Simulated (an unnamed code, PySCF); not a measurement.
Species: sum formula Si2H4F, charge 0, multiplicity 2. It need not be the lowest isomer of its formula. 
Geometry from a B3LYP-D3(BJ)/def2-TZVP (unnamed code) optimisation:
```xyz
7

F     -1.5224    -0.8332    -0.5339
Si    -0.7300     0.2729     0.3301
Si     1.5482     0.1217    -0.1507
H     -1.2308     1.6104    -0.0595
H     -1.0562     0.0132     1.7525
H      2.2801     1.3812     0.1368
H      2.2545    -1.0301     0.4641
```
Charge 0, spin multiplicity 2.


Quantity: enthalpy of formation at 298 K (from the atomisation energy, B3LYP-D3(BJ)/def2-TZVP harmonic zero-point and thermal terms from PySCF, and the atoms' enthalpies of formation in the G2/97 table, which holds older values for B and Si; no spin-orbit terms, and no core term in the frozen-core levels), in kJ/mol. Valence correlation only, unless marked. Open shells are spin-unrestricted. Spin-orbit coupling is left out. No relativistic terms. The coupled-cluster limit lacks core correlation, which all-electron functionals hold. Basis-set limits of correlation are two-point, X^-3; Hartree-Fock from the larger set.

```csv
level,program,enthalpy of formation at 298 K (kJ/mol),minus last row
HF/cc-pV(T+d)Z,unnamed code,325.7,502.6
revPBE/def2-TZVPD,unnamed code,-81.6,95.3
BHLYP/def2-TZVPD,unnamed code,-112.1,64.8
B2GP-PLYP/def2-TZVPD,unnamed code,-125.7,51.2
MP2/aug-cc-pV(D+d)Z,unnamed code,-27.0,149.9
RI-MP2/cc-pV(Q+d)Z,unnamed code,-154.7,22.2
SCS-MP2/6-31G*,unnamed code,77.9,254.8
SCS-MP2/cc-pV(T+d)Z,unnamed code,-120.6,56.3
CCSD/aug-cc-pV(D+d)Z,unnamed code,-2.2,174.7
"CCSD(T)/CBS(aug-cc-pV(T+d)Z,aug-cc-pV(Q+d)Z)",unnamed code,-176.9,0.0
```
